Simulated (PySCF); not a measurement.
Gas-phase reaction: 2 SiHF2 + 2 CHF + C2H4 ⇌ 2 CH3SiF3 + C2H2 (acetylene)

Energies from PySCF (xtb for GFN2), thermal terms from the rigid-rotor harmonic-oscillator model, ideal gas at 1 bar. † marks an energy on the PBE0/def2-TZVP geometry and frequencies; other levels use their own. CCSD(T) freezes the core. 6-31G* has spherical d functions here. Open shells (unrestricted): SiHF2 (multiplicity 2); the rest are closed-shell singlets. GFN2 has no spin-polarisation term. B3LYP is the form with VWN-RPA correlation. SiHF2, CHF: computed as isolated molecules; such fragments, hydroxides, amides, oligomers or adducts are transient or little studied in the gas. CCSD(T) isn't extrapolated to the basis-set limit; its ΔH°(298 K) is -1405.2 kJ in def2-SVP and -1474.1 kJ in def2-TZVPP. The harmonic model lacks anharmonicity and excited electronic states, which grow with temperature; levels with a mode under 35 cm⁻¹ are left out. Internal rotation in CH3SiF3 is treated as a harmonic vibration of one conformer, which makes the entropy rough.

ΔH° and ΔS° at 298 K: B3LYP/6-31G* -1419 kJ, -378 J/K; BLYP/def2-TZVP† -1366 kJ, -379 J/K; CCSD(T)/def2-SVP† -1405 kJ, -379 J/K; CCSD(T)/def2-TZVPP† -1474 kJ, -379 J/K; GFN2-xTB -1320 kJ, -352 J/K.

Question: With the heat capacities included, give log10 K (1 bar) at 500, 600, 1000, 1200, 1800 K from B3LYP/6-31G*, BLYP/def2-TZVP†, CCSD(T)/def2-SVP†, CCSD(T)/def2-TZVPP†, GFN2-xTB.

Answer: 
```json
[
 {"T (K)": "500", "B3LYP/6-31G*": "128.7", "BLYP/def2-TZVP†": "123.0", "CCSD(T)/def2-SVP†": "127.1", "CCSD(T)/def2-TZVPP†": "134.3", "GFN2-xTB": "119.6"},
 {"T (K)": "600", "B3LYP/6-31G*": "104.1", "BLYP/def2-TZVP†": "99.3", "CCSD(T)/def2-SVP†": "102.8", "CCSD(T)/def2-TZVPP†": "108.8", "GFN2-xTB": "96.7"},
 {"T (K)": "1000", "B3LYP/6-31G*": "55.1", "BLYP/def2-TZVP†": "52.2", "CCSD(T)/def2-SVP†": "54.3", "CCSD(T)/def2-TZVPP†": "57.9", "GFN2-xTB": "51.1"},
 {"T (K)": "1200", "B3LYP/6-31G*": "42.9", "BLYP/def2-TZVP†": "40.5", "CCSD(T)/def2-SVP†": "42.2", "CCSD(T)/def2-TZVPP†": "45.2", "GFN2-xTB": "39.8"},
 {"T (K)": "1800", "B3LYP/6-31G*": "22.7", "BLYP/def2-TZVP†": "21.2", "CCSD(T)/def2-SVP†": "22.3", "CCSD(T)/def2-TZVPP†": "24.3", "GFN2-xTB": "21.1"}
]
```
